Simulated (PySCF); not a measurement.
Identify the unknown among the candidates.

All candidates are C5H10O.

- Dipole: 1.59 D [CAM-B3LYP/def2-SVPD]
- UV, first state: lowest singlet excitation: 7.21 eV (172 nm, f = 0.007) [TDDFT CAM-B3LYP/def2-SVPD]
- Rotational structure: rotational constants A, B, C: 4.744, 4.515, 2.631 GHz [GFN2-xTB]
- UV, strongest line: among the 8 lowest singlet transitions: S2 at 7.76 eV (160 nm, f = 0.057) [TDDFT CAM-B3LYP/def2-SVPD]
- Triplet: lowest triplet excitation (Tamm–Dancoff): 7.04 eV [TDA CAM-B3LYP/def2-SVPD]
- Polarisability: 61.8 au [CAM-B3LYP/def2-SVPD]

Gas-phase values; electronic properties from PySCF, density fitting. Levels stand in brackets. Isolated species at its GFN2-xTB geometry (one conformer only).

Problem. Which candidate is it?
A. `C=COC(C)C`
B. `OCC1CCC1`
C. `C1CCOCC1`
D. `C=CC(C)(C)O`
E. `C/C=C/COC`

Solution. C. It is `C1CCOCC1`. Numbering: `[CH2:1]1[CH2:2][CH2:3][O:4][CH2:5][CH2:6]1`. Its formula, C5H10O, gives 1 degree of unsaturation: 1 ring and 0 π bonds in the structure found. The optimised geometry has point group Cs and is an asymmetric top.

The others, at the same levels:
- `OCC1CCC1` fails: its computed lowest singlet excitation is 7.01 eV (177 nm, f = 0.007) (against 7.21 eV), lowest triplet excitation (Tamm–Dancoff) is 6.70 eV (against 7.04 eV) and strongest line among the 8 lowest singlet transitions is S6 at 8.46 eV (147 nm, f = 0.044) (against S2 at 7.76 eV).
- `C=CC(C)(C)O` fails: its computed lowest triplet excitation (Tamm–Dancoff) is 4.56 eV (against 7.04 eV), static isotropic polarisability is 66.5 au (against 61.8 au) and smallest rotational constant is 2.751 GHz (against 2.631 GHz).
- `C=COC(C)C` fails: its computed lowest singlet excitation is 6.57 eV (189 nm, f = 0.032) (against 7.21 eV), lowest triplet excitation (Tamm–Dancoff) is 4.45 eV (against 7.04 eV) and strongest line among the 8 lowest singlet transitions is S2 at 6.93 eV (179 nm, f = 0.134) (against S2 at 7.76 eV).
- `C/C=C/COC` fails: its computed lowest singlet excitation is 6.82 eV (182 nm, f = 0.000) (against 7.21 eV), lowest triplet excitation (Tamm–Dancoff) is 4.48 eV (against 7.04 eV) and strongest line among the 8 lowest singlet transitions is S3 at 7.34 eV (169 nm, f = 0.453) (against S2 at 7.76 eV).

Each candidate is one conformer, not necessarily the lowest. The conformers computed, where there is a choice (atom-mapped SMILES and torsion angles):
- `[OH:1][CH2:2][CH:3]1[CH2:4][CH2:5][CH2:6]1`: O1–C2–C3–C4 75°, H–O1–C2–C3 -55°
- `[CH2:1]=[CH:2][C:3]([CH3:4])([CH3:5])[OH:6]`: C1–C2–C3–C4 111°, H–O6–C3–C2 -61°
- `[CH2:1]=[CH:2][O:3][CH:4]([CH3:5])[CH3:6]`: C1–C2–O3–C4 0°, C2–O3–C4–C5 -158°
- `[CH3:1]/[CH:2]=[CH:3]/[CH2:4][O:5][CH3:6]`: C2–C3–C4–O5 1°, C3–C4–O5–C6 180°

Cost: 5 timed runs behind this (TDDFT CAM-B3LYP/def2-SVPD; inputs of 16 atoms) took 29 to 60 s of wall time each (median 38 s), on one thread of Arm Neoverse N1 or Arm Neoverse V2 (where recorded). Some hosts were shared, so the times are rough.
